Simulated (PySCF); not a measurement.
An unknown is described by computed data only.

Formula: C8H11N.

| Property | Result |
| --- | --- |
| 1H NMR | chemical shifts (computed TMS as zero) by class: 7.24 (1 H), 6.28 (1 H), 5.82 (1 H), 5.78 (1 H), 3.73 (2 H), 1.99 (3 H), 0.84 (2 H) ppm [GIAO PBE0/pcSseg-1] |
| 13C NMR | chemical shifts (computed TMS as zero) by class: 145.4 (1 C), 137.9 (1 C), 136.0 (1 C), 118.3 (1 C), 105.2 (1 C), 90.5 (1 C), 36.8 (1 C), 17.4 (1 C) ppm [GIAO PBE0/pcSseg-1] |
| Rotational structure | rotational constants A, B, C: 4.623, 0.474, 0.445 GHz [GFN2-xTB] |
| Dipole | 1.70 D [PBE0/pcSseg-1] |
| NMR, other nuclei | isotropic shieldings of nuclei other than C and H, by class: 220 (1 N) ppm [GIAO PBE0/pcSseg-1] |

The electronic properties come from PySCF, for the isolated species, density fitting. Levels stand in brackets. One conformer (not necessarily the lowest) at the GFN2-xTB geometry, without solvent, vibrations or thermal averaging. NMR values are class means; diastereotopic atoms form classes of their own.

**Question.** Give a SMILES that accounts for the data.

**Answer.** Numbering: `[CH3:1]/[CH:2]=[CH:3]\[CH:4]=[CH:5]\[C:6]#[C:7][CH2:8][NH2:9]`. Its formula, C8H11N, gives 4 degrees of unsaturation: 0 rings and 4 π bonds in the structure found. 8 carbons fall into 8 classes; from least to most shielded: alkene CH carbon [C4] (145.4 ppm), alkene CH carbon [C2] (137.9 ppm), alkene CH carbon [C3] (136.0 ppm), alkene CH carbon [C5] (118.3 ppm), alkyne carbon [C7] (105.2 ppm), alkyne carbon [C6] (90.5 ppm), sp3 carbon bound to nitrogen [C8] (36.8 ppm), allylic carbon [C1] (17.4 ppm). Hydrogen classes from least to most shielded: 1 H on an alkene CH carbon, C4 (7.24 ppm), 1 H on an alkene CH carbon, C3 (6.28 ppm), 1 H on an alkene CH carbon, C2 (5.82 ppm), 1 H on an alkene CH carbon, C5 (5.78 ppm), 2 H on an sp3 carbon bound to nitrogen, C8 (3.73 ppm), 3 H on an allylic carbon, C1 (1.99 ppm, a mean of values up to 0.5 ppm apart in this geometry), 2 H on a primary amine nitrogen, N9 (0.84 ppm). The other shieldings belong to: 220 ppm, primary amine nitrogen [N9]. The optimised geometry has point group C1 and is an asymmetric top. Structure: `C/C=C\C=C\C#CCN`. Computed isomers that give other values at the same levels: `N#C[C@]12CCC[C@H](C1)C2` (13C chemical shifts (computed TMS as zero) by class: 128.4 (1 C), 38.5 (2 C), 35.9 (1 C), 32.2 (1 C), 32.0 (1 C), 29.3 (1 C), 18.9 (1 C) ppm); `CN(C)c1ccccc1` (13C chemical shifts (computed TMS as zero) by class: 153.0 (1 C), 134.8 (2 C), 121.1 (1 C), 114.9 (2 C), 42.6 (2 C) ppm); `CC(C)c1ccncc1` (13C chemical shifts (computed TMS as zero) by class: 163.9 (1 C), 156.1 (2 C), 126.5 (2 C), 40.1 (1 C), 26.7 (2 C) ppm). The assignments are read from this structure; whether some other isomer fits the data as well wasn't checked.

Conformer computed: `[CH3:1]/[CH:2]=[CH:3]\[CH:4]=[CH:5]\[C:6]#[C:7][CH2:8][NH2:9]`: C2–C3–C4–C5 180°, H–N9–C8–C7 -59°, H–N9–C8–C7 59°.

Run times: 4 timed runs behind this (PBE0/pcSseg-1 NMR shielding; inputs of 20 atoms) took 33 to 38 s of wall time each, on one thread of Arm Neoverse V1 or Arm Neoverse V2 (where recorded). Some hosts were shared with other jobs.
